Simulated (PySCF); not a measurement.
Static response to an electric field

Species: C4H7NO.
Atom-mapped SMILES: `[CH2:1]=[C:2]([CH3:3])[NH:4][CH:5]=[O:6]` (hydrogens: H7, H8 on C1; H9, H10, H11 on C3; H12 on N4; H13 on C5)

Structure used (PBE0-D3(BJ)/def2-SVP), in Å, numbered top down from 1:
```xyz
13
C4H7NO angstrom
C     -0.4350    1.4242    0.7537
C      0.1403    0.4054    0.0947
C     -0.6477   -0.6239   -0.6513
N      1.5390    0.2897    0.0971
C      2.3343   -0.6524   -0.4922
O      1.9795   -1.5966   -1.1535
H      0.1546    2.1688    1.2953
H     -1.5194    1.5319    0.7627
H     -0.4617   -1.6327   -0.2566
H     -0.3615   -0.6563   -1.7120
H     -1.7175   -0.3930   -0.5692
H      2.0324    1.0077    0.6148
H      3.4112   -0.4382   -0.2825
```

Level: wB97X-D/def2-SVPD (PySCF), static field, nuclei fixed, core orbitals frozen in the response. The polarisability tensor in these axes (au):

```
x    70.46 -10.90  -5.74
y   -10.90  68.81  17.15
z    -5.74  17.15  53.87
```

Q: Diagonalise the tensor; give its mean and Δα, where Δα² is half the sum of the squared differences of the eigenvalues.

A: Principal values 42.58, 62.13 and 88.43 au; mean 64.38 au = 9.54 Å³ = 10.61 × 10⁻⁴⁰ C²·m²/J; Δα = 39.86 au (62 % of the mean).

Q: What is the dipole moment, and where does it point?

A: (0.31, 2.44, 1.68) D, 2.98 D in size, pointing from the negative to the positive side. Measured along this direction, the outermost atoms are O6 at the negative end and H7 at the positive end.

Q: Rayleigh depolarisation ratio (linearly polarised light, static tensor)?

A: ρ = 3Δα²/(45ᾱ² + 4Δα²) = 4765.9/(186507 + 6354.5) = 0.0247.

Q: Estimate the molar refractivity from the static electronic polarisability.

A: Lorentz–Lorenz: R = (4π/3)N_A α = 2.5225 cm³/(mol·Å³) × 9.54 Å³ = 24.1 cm³/mol, in the limit of long wavelengths.

Q: Orientational against electronic polarisability at 250 K (dilute gas, rigid molecules)?

A: In Gaussian units μ²/3kT = 85.56 Å³ against 9.54 Å³, a ratio of 8.97; the Debye molar polarisation (4π/3)N_A(α + μ²/3kT) is 239.9 cm³/mol, leaving out the vibrational part.

The structure is a single PBE0-D3(BJ)/def2-SVP conformer in the gas phase; no vibrational or solvent corrections.

These values come from a run that also computed excited states. On one thread of an Intel Xeon Platinum 8488C, no GPU, shared host with 192 logical CPUs at a one-minute load of 46, this took 26 s and 0.79 GiB of memory at its peak.
